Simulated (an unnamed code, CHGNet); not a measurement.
**How well does each level of theory give the cohesive energy of rhombohedral A7 Sb?**

Reference value: 2.75 eV/atom (measured, 0 K, copied from a table, unchecked, 0 K, 1 atm; zero-point vibration energy not added; as tabulated in Kittel's textbook).

```tsv
level (code)	value (eV/atom)	cell (Å³/atom)
CHGNet 0.3.0	2.83	30.28
LDA (unnamed code)	…	29.13
PBE (unnamed code)	2.69	31.85
PBE-D3(BJ) (unnamed code)	3.16	29.73
PBE-D4 (unnamed code)	…	29.72
PBEsol-D3(BJ) (unnamed code)	…	28.15
r²SCAN (unnamed code)	2.55	31.57
r²SCAN-D4 (unnamed code)	2.71	30.79
r²SCAN+rVV10 (unnamed code)	2.80	30.65
HSE06 (unnamed code)	2.50	31.15
r²SCANh (unnamed code)	2.47	31.67
Hartree–Fock (unnamed code)	…	60.66
```

Question: What belongs in the gaps?

Answer: 
- LDA (unnamed code), value (eV/atom): 3.65
- PBE-D4 (unnamed code), value (eV/atom): 3.19
- PBEsol-D3(BJ) (unnamed code), value (eV/atom): 3.57
- Hartree–Fock (unnamed code), value (eV/atom): 0.63

Differences against the reference: CHGNet 0.3.0 +0.08 eV/atom, LDA +0.90 eV/atom, PBE -0.06 eV/atom, PBE-D3(BJ) +0.41 eV/atom, PBE-D4 +0.44 eV/atom, PBEsol-D3(BJ) +0.82 eV/atom, r²SCAN -0.20 eV/atom, r²SCAN-D4 -0.04 eV/atom, r²SCAN+rVV10 +0.05 eV/atom, HSE06 -0.25 eV/atom, r²SCANh -0.28 eV/atom, Hartree–Fock -2.12 eV/atom.

Leaving aside CHGNet 0.3.0 (doubt noted below): Once the reference is moved by up to 0.20 eV/atom (a margin picked here for doubts on the reference and the settings, and for temperature and zero-point motion) and values within 0.03 eV/atom count as equal, the nearest can be r²SCAN-D4 (-0.04 eV/atom), r²SCAN+rVV10 (+0.05 eV/atom), PBE (-0.06 eV/atom) or r²SCAN (-0.20 eV/atom). Of all the levels in the table, Hartree–Fock (-2.12 eV/atom) lies farthest from the reference.

Free atoms are spin-polarised, in the lowest state found; at levels without +SOC their spin–orbit coupling is left out. The reference isn't brought to a static lattice, while the calculations are for one, so the differences are not the levels' errors alone.  Density-functional levels without +SOC have no spin–orbit coupling, which shifts binding energies of heavy elements. CHGNet 0.3.0: free atoms can lie outside what these potentials were trained on. LDA: LDA has no dispersion term either, though it tends to give short spacings of layers, chains or molecules. PBE: for a layered or molecular solid the relaxed cell lies over 5 % above the published volume, where the minimum can be shallow. PBE, r²SCAN, HSE06, r²SCANh, Hartree–Fock: the cell comes from a level without a dispersion term, which matters for the spacing of layers, chains or molecules. Hartree–Fock: the relaxed cell is about twice as large as at the other levels, so its value is for a strongly expanded structure, not for A7 Sb near its real volume. Each level is taken at its own relaxed cell. Cutoffs and k meshes differ between the levels. The unnamed code's density-functional and Hartree–Fock values are scalar-relativistic unless marked +SOC, with PAW data made under PBE.

Machine-learned potentials (CHGNet 0.3.0) are trained on DFT data: a solid inside that data is no test of them.

Differences are worked out from the printed values.
